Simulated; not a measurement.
# Reading a saddle point

A first-order saddle point of C₂H₃Cl₂F, singlet, PBE0-D4/def2-TZVP, with one imaginary mode of 1840i cm⁻¹:

F1  (-1.538, -0.721, -0.529)
C2  (0.345, -0.592, -0.158)
H3  (0.584, -0.808, -1.191)
Cl4  (0.588, -1.863, 0.924)
C5  (0.158, 0.721, 0.313)
Cl6  (0.599, 2.023, -0.759)
H7  (0.332, 0.926, 1.361)
H8  (-1.068, 0.314, 0.039)
(Å)

Basis: def2-TZVPP and def2-QZVPP; cores frozen in the correlated methods. Extrapolation: Hartree–Fock as exp(−7.88 √X), correlation as X^−2.97.

**Question.** Which contacts change along the imaginary mode, and what lies on either side? (A judgement: the text doesn't fix the answer.)

**Answer.** The calculation gives: The step is C₂H₃Cl₂F (FC(Cl)CCl) → C₂H₂Cl₂ (ClC=CCl) + HF, with the molecules in contact on both sides. Shortening one way: F1–H8; lengthening the same way: F1–C2, C5–H8.
```json
{"pair": "F1–H8", "one side (Å)": "2.58", "saddle (Å)": "1.27", "other side (Å)": "0.93"}
{"pair": "F1–C2", "one side (Å)": "1.35", "saddle (Å)": "1.92", "other side (Å)": "3.18"}
{"pair": "C5–H8", "one side (Å)": "1.09", "saddle (Å)": "1.32", "other side (Å)": "2.28"}
```

**Question.** Which side is lower, and how far does the saddle lie above each? (To be estimated.)

**Answer.** By the calculation: The side with F1–C2, C5–H8 short is lower by 58.7 kJ/mol; the saddle lies 293.0 kJ/mol above it and 234.3 kJ/mol above the other (CCSD(T) at an estimated basis limit (MP2 extrapolated from triple and quadruple zeta, plus CCSD(T) − MP2 in triple zeta); electronic energies).

T1 diagnostic: at most 0.019.

For scale, one of the runs: CCSD(T)/def2-TZVPP, 219 basis functions (an equivalent command: `dft run in.yaml --threads 4`). Hardware: 4 CPU threads, shared host. Wall time 81 s; peak host memory 3.4 GiB.
